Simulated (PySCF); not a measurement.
Isomers of C2H3N3, one conformer each; single-point electronic energies without zero-point terms and without any empirical dispersion term.

All values: wB97X-D/pcSseg-2 (PySCF, non-relativistic), each on one gas-phase PBE0-D3(BJ)/def2-TZVP geometry that isn't relaxed in the solvent. The solvent is an IEF-PCM continuum (cavity from Bondi-type radii × 1.2). Specific hydrogen bonds and non-electrostatic terms are outside this model.

| isomer | relative energy, gas (kcal/mol) | dipole (D) |
| --- | --- | --- |
| `c1n[nH]cn1` | 0.0 | 2.95 |
| `[nH]1nncc1` | 17.5 | 4.55 |

Q: How do the relative energies look in chloroform (ε = 4.711)?

A: 
```tsv
isomer	relative energy, solvent (kcal/mol)	E(solvent) − E(gas) (kcal/mol)	dipole in solvent (D)
`c1n[nH]cn1`	0.0	-7.1	3.64
`[nH]1nncc1`	16.9	-7.7	5.66
```

The order is unchanged. `[nH]1nncc1` gains most from the continuum, and it has the largest gas-phase dipole. The gains span 0.6 kcal/mol, the gas-phase energies 17.5 kcal/mol.

Time and hardware: 4 timed runs behind this (wB97X-D/pcSseg-2 NMR shielding; inputs of 8 atoms) took 11 to 36 s of wall time each, on one thread of AMD EPYC 9R45 or Arm Neoverse N1. The hosts were shared with other jobs.
